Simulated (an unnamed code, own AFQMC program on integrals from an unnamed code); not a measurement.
Atomization energy of C$_{4}$H$_{9}$AlO, singlet

```xyz
15

C    -2.0289   -1.9031    1.6380
C    -1.2982   -1.4074    0.6352
O    -0.5115   -0.3311    0.7410
Al    0.5462    0.5975   -0.2604
C     1.3935    2.0991    0.6406
C     0.7633    0.0420   -2.1202
H    -2.6481   -2.7862    1.4754
H    -2.0188   -1.4371    2.6261
H    -1.3211   -1.8902   -0.3553
H     1.9738    2.7392   -0.0422
H     0.6435    2.7303    1.1454
H     2.0796    1.7426    1.4278
H     1.1478   -0.9900   -2.1899
H    -0.2006    0.0514   -2.6574
H     1.4578    0.6926   -2.6750
```

Atoms in their ground-state spins without spin–orbit coupling (mostly on UHF) minus the molecule (RHF), without zero-point energy. The geometry is a stationary point, not shown to be a minimum.

Basis def2-SVP. Only valence electrons are correlated. The unnamed code and our own AFQMC program on the same integrals; the CISD trial comes from CCSD amplitudes, and released means the phaseless constraint is let go. ± is one standard error of the sampling. The errors of all members are added in quadrature.

No full CI on the walks' own integrals is used here. The released AFQMC energy serves as the reference, which it does only where one determinant dominates, the energy is flat over the last release times and near the phaseless one (40 meV or 2 meV an electron, half that with transition metals). On small molecules, where full CI could be run and the noise was under 10 meV, such values lay within 10 meV of it in 19 cases of 20, a flattering rate, since the rule was set on those same cases; what remains of the bias isn't in the error bar. Each member takes its own surest rung, up to full CI.

The best estimate is CCSD(T) at the basis-set limit (CBS: def2-TZVPP and def2-QZVPP, with their diffuse functions for anions and beside diffuse sets, MP2 extrapolated, CCSD(T) minus MP2 from TZVPP) plus the step from CCSD(T) to AFQMC with the constraint released in def2-SVP. Rows without CBS are in def2-SVP, the functionals in def2-TZVP; B2PLYP and the wave-function rows carry a basis error of their own. Core correlation and relativity beyond core potentials are missing, and ± holds the sampling alone.

Cautions: C₄H₉AlO (singlet): the released value is read at 0.60 1/Eh with a noise of 24 meV, more than in the cases checked (meV from the phaseless value at times in 1/Eh: -25 ± 17 at 0.20, 1 ± 18 at 0.40, -15 ± 24 at 0.60); other spins of the molecule weren't checked.

```tsv
level	atomization energy (kcal/mol)
PBE0	1407.6
CCSD	1335.7
wB97M-V	1412.4
```

From these cheaper values, estimate the atomization energy at the level of the best estimate.

1412.7 ± 0.6 kcal/mol (best estimate, highest rung released AFQMC).

```
         level  atomization energy (kcal/mol)  error against the best estimate (kcal/mol)
            HF                         1067.8                                -344.9 ± 0.6
           MP2                         1362.3                                 -50.4 ± 0.6
       CCSD(T)                         1348.6                                 -64.1 ± 0.6
 ph-AFQMC/CISD                   1349.8 ± 0.3                                 -62.9 ± 0.7
released AFQMC                   1349.8 ± 0.6                                       -62.9
        HF/CBS                         1055.8                                -357.0 ± 0.6
       MP2/CBS                         1431.4                                  18.7 ± 0.6
   CCSD(T)/CBS                         1411.4                                  -1.3 ± 0.6
           PBE                         1429.0                                  16.3 ± 0.6
        r2SCAN                         1413.8                                   1.1 ± 0.6
         B3LYP                         1400.1                                 -12.6 ± 0.6
        B2PLYP                         1392.5                                 -20.3 ± 0.6
```

Correlation beyond CCSD(T) adds 1.3 ± 0.6 kcal/mol. Going to the basis-set limit adds 62.8 kcal/mol at CCSD(T). The perturbative (T) step is worth +12.9 kcal/mol. The functionals spread over 36.6 kcal/mol; wB97M-V and r2SCAN come nearest and B2PLYP is 20.3 kcal/mol too low.

Best estimates are given only where the step beyond CCSD(T) is under 0.3 eV and no member's determinant is very poor (T1 over 0.05, or 0.07 for open shells, ⟨S²⟩ too high by 0.3, two states mixed), so the hardest cases are missing from such tables.

The functionals ran in a triple-zeta set and keep a basis error of their own, a few kJ/mol for each bond in atomization energies and more for double hybrids, so close places among them and the extrapolated levels can swap.

Each member of a difference takes its own highest rung, so a best estimate needn't equal the limit plus the step of one row. Released energies are given only where the last usable release times agree within the noise; a slower fall can still hide under it.

Time and hardware (inputs of 15 atoms), wall time on AMD EPYC 7R13 (Zen 3): CCSD(T)/def2-SVP in the unnamed code, 4 s on one NVIDIA H100 GPU, with one thread; PBE/def2-SVP in the unnamed code, 5.5 s on one thread; B3LYP/def2-SVP in the unnamed code, 7 s on one thread; B2PLYP/def2-SVP in the unnamed code, 9.5 s on one thread; wB97M-V/def2-SVP in the unnamed code, 24 s on one thread. The hosts and some GPUs were shared, so the times are rough. The unnamed code was a development build.
